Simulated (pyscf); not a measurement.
**Insertion: O=Ru(=O)=O (SMILES [O]=[Ru](=[O])=[O]) [singlet] + H₃C–OH (SMILES CO) -> H₃C–O–RuH(=O)(=O)=O (SMILES C[O][RuH](=[O])(=[O])=[O])**

Gas phase, singlet surface, charge 0. Bonds broken: O6–H10. Bonds formed: Ru2–O6, Ru2–H10. PySCF, gas phase, ωB97X-D3(BJ)/def2-SVP geometries.

Transition state (Å):

```xyz
10

O      2.0435    -0.1324    -1.2355
Ru     0.4248    -0.0900    -0.8105
O      0.1862     1.4460    -0.1792
O     -0.4994    -0.6355    -2.0678
C     -1.4515     0.0943     1.4931
O     -0.7830    -0.8010     0.6328
H     -2.3233     0.5416     0.9866
H     -1.7839    -0.4751     2.3757
H     -0.7852     0.9178     1.8101
H      0.6806    -1.1736     0.3408
```

One imaginary mode, 976i cm⁻¹; descent along it reached the two sides named, in the forms told below.

```tsv
bond	change	reactant side (Å)	saddle	product side
O6–H10	breaks	0.967	1.538	1.973
Ru2–O6	forms	2.400	2.012	1.921
Ru2–H10	forms	2.8	1.602	1.585
```

Electronic energies relative to the separated reactants (kJ/mol):

```
level                   barrier  reaction energy  reverse barrier
----------------------  -------  ---------------  ---------------
ωB97X-D3(BJ)/def2-TZVP    222.1           +191.9             30.2
PBE/def2-TZVP             120.0            +89.2             30.8
r²SCAN/def2-TZVP          124.4            +87.1             37.3
B3LYP-D3(BJ)/def2-TZVP    181.5           +151.1             30.4
PBE0-D3(BJ)/def2-TZVP     180.8           +150.6             30.2
M06-2X/def2-TZVP          238.1           +217.3             20.8
ωB97M-D3(BJ)/def2-TZVP    234.7           +208.2             26.6
```

With ωB97M-D3(BJ)/def2-TZVP energies and thermal terms (ideal gas, 1 atm, RRHO with modes under 100 cm⁻¹ raised to 100, one conformer, R ln 2 for chiral ones without a mode under 150 cm⁻¹), in kJ/mol:

```
T (K)    ΔH‡    ΔG‡      ΔH      ΔG
-----  -----  -----  ------  ------
298    225.3  275.0  +205.1  +256.8
600    227.8  324.6  +208.5  +308.0
900    231.3  372.2  +213.7  +356.7
1200   235.0  418.6  +219.5  +403.5
```

On the reactant side the descent ends in a complex, 19.2 kJ/mol under the separated species and 241.3 kJ/mol under the saddle at ωB97X-D3(BJ)/def2-TZVP. The other spin state of O=Ru(=O)=O [singlet] is not in these data. H₃C–O–RuH(=O)(=O)=O lies 350.3 kJ/mol over its isomer H₃C–O–Ru(=O)(=O)–OH [singlet] (electronic energy, ωB97M-D3(BJ)). One saddle was located; it need not be the lowest between these sides. One closed-shell reference is unstable to symmetry breaking; treat the single-reference values with care. Elements past Kr carry the def2 core potentials, without spin-orbit coupling.
